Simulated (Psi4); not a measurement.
C$_{2}$H$_{5}$O$_{2}$, charge +1, singlet, at the geometry of the source list. Base run: R2SCAN/6-31G* in Psi4 1.11.

Input for Psi4:
```
memory 2 GB

molecule {
1 1
C    -0.07943100    0.61048000   -0.06917100
O     0.08695300    1.81600400   -0.06917100
O    -1.31588000    0.04088400   -0.06917100
H    -1.94707700    0.78950200   -0.06917100
C     0.99434500   -0.43682800   -0.06917100
H     1.96875800    0.04778500   -0.06917100
H     0.88923000   -1.07243300    0.81257600
H     0.88923000   -1.07243300   -0.95091800
H    -1.48613000   -0.72296300    0.55336600
}

set {
  basis 6-31g*
}

energy('r2scan')
print_variables()
```

Each row names what was changed in the base input (with any setting that the change needs).

```tsv
change	ΔE vs base (kcal/mol)	<S^2>	SCF cycles
base	0.000	0.000	9
charge = 1; multiplicity = 3	108.1	2.008	12
charge = 3; multiplicity = 1	1031.3	0.000	18
reference = unrestricted	0.000	0.000	9
charge = 0; multiplicity = 2	-106.3	0.755	13
charge = 2; multiplicity = 2	397.8	0.757	12
charge = 1; multiplicity = 5	316.3	6.012	13
charge = 2; multiplicity = 4	538.5	3.760	14
```

Open shells are given as the SCF converged; they aren't shown to be the lowest states, and a large step between rows can be another state.

All states are at the same geometry, so the differences are vertical. Another spin state of an ion may lie lower. Anions depend strongly on diffuse functions, and one that lies above the neutral species isn't bound at this level. A row whose <S^2> is well above S(S+1) is a mixture of spin states.
